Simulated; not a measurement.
Input file:

```yaml
crystal:
  periodic: [false, false, false]
  atoms:
    - {symbol: Al, position_ang: [-0.291626, 0.000000, 0.345181]}
    - {symbol: Al, position_ang: [0.253510, 0.000000, -2.275663]}
    - {symbol: H, position_ang: [0.038116, 0.000000, 1.930481]}
basis:
  gaussian: {orbitals: 6-31G}
magnetization: {spin_polarized: false, initial_magnetization: 1}
hamiltonian: {xc: {name: PBE0}}
correlation: {method: ccsdt, electrons: outside_noble_gas}
accuracy: high
```

```sh
$ dft run in.yaml --threads 1 --pin off --events-out ev --progress --plain --max-ram 2393MiB
```

(1) Roughly how long does this take on 1 thread of Intel Xeon, shared host, and how much host memory?

```
571 factors; integrals over basis functions are off by at most 3.6e-9 eV
mean field evaluation 1: about -13199.9392 eV, gradient 6.7e0 eV
mean field evaluation 2: about -13199.9584 eV, gradient 6.6e0 eV
mean field evaluation 4: about -13200.1765 eV, gradient 2.2e0 eV
mean field evaluation 8: about -13200.2225 eV, gradient 9.3e-2 eV
mean field evaluation 16: about -13200.2227 eV, gradient 3.1e-4 eV
mean field evaluation 32: about -13200.2078 eV, gradient 8.6e-1 eV
mean field evaluation 64: about -13199.2506 eV, gradient 3.5e0 eV
mean field -13200.22266757 eV, -485.0992356010 hartree, gradient 2.2e-9 eV, S^2 0.750000; 8 other end points of the search recorded, 0 dependent functions left out
mean field evaluation 96: about -13178.1912 eV, gradient 1.6e0 eV
mean field evaluation 128: about -13178.3880 eV, gradient 2.2e-4 eV
mean field evaluation 160: about -13178.3654 eV, gradient 2.8e-1 eV
...
cycle  27  -2.45836896 eV  change    1.2e-8 eV  update   5.1e-8
cycle  28  -2.45836897 eV  change   -1.4e-8 eV  update   3.8e-8
cycle  29  -2.45836897 eV  change   9.2e-10 eV  update   2.7e-8
cycle  30  -2.45836897 eV  change    3.0e-9 eV  update   2.9e-8
cycle  31  -2.45836897 eV  change    2.1e-9 eV  update   1.5e-8
cycle  32  -2.45836896 eV  change    3.1e-9 eV  update   7.7e-9
cycle  33  -2.45836896 eV  change    2.1e-9 eV  update   3.9e-9
cycle  34  -2.45836896 eV  change   5.7e-10 eV  update   2.2e-9
cycle  35  -2.45836896 eV  change  -2.2e-10 eV  update   1.2e-9
cycle  36  -2.45836896 eV  change  -2.6e-10 eV  update  6.7e-10
Total energy: -13180.55466968 eV, -484.3764500100 hartree
```

Answers

(1) 46 s wall and 0.19 GiB.
